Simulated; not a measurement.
# How the band gap of rock-salt MgSe moves with the method

No measured gap is given here.

```csv
level (code),value (eV),cell (Å³/atom)
LDA,1.65 (indirect),20.35
PBE,1.82 (indirect),20.35
PBE-D4,1.83,20.15
r²SCAN+SOC,2.35 (indirect),20.35
B3LYP (VWN-RPA form),3.11 (indirect),20.35
Hartree–Fock,8.64 (indirect),20.35
G0W0@LDA+SOC,2.98,20.35
G0W0@PBE,3.21 (indirect),20.35
```

Computed values are for a static lattice. Levels without +SOC have no spin–orbit coupling; where heavier elements are present it shifts gaps, mostly down, and can invert bands.  PBE-D4: the gap is read on the k mesh or supercell of the run alone and can be too large. G0W0@LDA+SOC: spin–orbit coupling enters as the shift of the gap found with a semilocal functional. Values are at the measured cell; PBE-D4 at the level's own equilibrium cell. Cutoffs and k meshes differ between the levels. The program's density-functional and Hartree–Fock values are scalar-relativistic unless marked +SOC, with PAW data made under PBE.

The program is an electronic-structure code.
